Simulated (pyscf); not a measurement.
# Atom transfer: H₃C–Br + H• → CH₃• + HBr

Gas phase, doublet surface, charge 0. Bonds broken: C1–Br2. Bonds formed: Br2–H6. Optimised with ωB97X-D3(BJ)/def2-SVP in PySCF. MP2 and CC: frozen core, UHF for open shells. ΔMP2 is the change of the MP2 total energy from the triple- to the quadruple-zeta basis.

Transition state (Å):

```xyz
6

C     -1.3704    -0.9314     0.0235
Br    -0.6901     0.9992    -0.0272
H     -0.6500    -1.5319    -0.5420
H     -2.3639    -0.9265    -0.4373
H     -1.4017    -1.2029     1.0848
H     -0.1690     2.6454    -0.5249
```

One imaginary mode, 833i cm⁻¹; descent along it reached the two sides named.

```tsv
bond	change	reactant side (Å)	saddle	product side
C1–Br2	breaks	1.928	2.048	3.3
Br2–H6	forms	3.6	1.797	1.422
```

Electronic energies relative to the separated reactants (kJ/mol):

```tsv
level	barrier	reaction energy	reverse barrier
ωB97X-D3(BJ)/def2-TZVP	32.8	-59.1	91.8
PBE/def2-TZVP	3.5	-57.9	61.5
r²SCAN/def2-TZVP	-2.3	-81.3	79.0
B3LYP-D3(BJ)/def2-TZVP	6.7	-76.6	83.2
PBE0-D3(BJ)/def2-TZVP	15.0	-61.2	76.2
M06-2X/def2-TZVP	29.2	-59.5	88.7
ωB97M-D3(BJ)/def2-TZVP	32.1	-68.2	100.2
HF/def2-TZVP	68.3	-87.5	155.8
MP2/def2-QZVPP	45.6	-51.3	96.9
CCSD/def2-TZVPP	30.2	-80.9	111.1
CCSD(T)/def2-TZVPP	26.5	-73.3	99.8
CCSD(T)/def2-TZVPP + ΔMP2(QZVPP)	25.0	-72.5	97.5
```

With CCSD(T)/def2-TZVPP + ΔMP2(QZVPP) energies and thermal terms (ideal gas, 1 atm, RRHO with modes under 100 cm⁻¹ raised to 100, one conformer, R ln 2 for rigid chiral ones), in kJ/mol:

| T (K) | ΔH‡ | ΔG‡ | ΔH | ΔG |
|---|---|---|---|---|
| 298 | 22.0 | 44.4 | -74.2 | -84.3 |
| 600 | 21.2 | 67.3 | -74.1 | -94.9 |
| 900 | 20.3 | 90.6 | -76.1 | -104.9 |
| 1200 | 19.3 | 114.1 | -78.8 | -114.1 |

At r²SCAN this geometry lies under the reactants; that is no barrier but a single point on another level's saddle; such a level's own saddle, if it has one, lies nearer that side and is low. One saddle was located; it need not be the lowest between these sides. The angle at the transferred Br is 165°. The CCSD(T) − MP2 part came from the unnamed code, without density fitting, on the same reference. The frozen core leaves the outer d or s,p core shells of the metals and heavy elements correlated in the MP2 and CC values, and def2-TZVPP describes them poorly, which can shift differences by a few kcal/mol. Elements up to Kr have no core potential and no relativistic terms here.
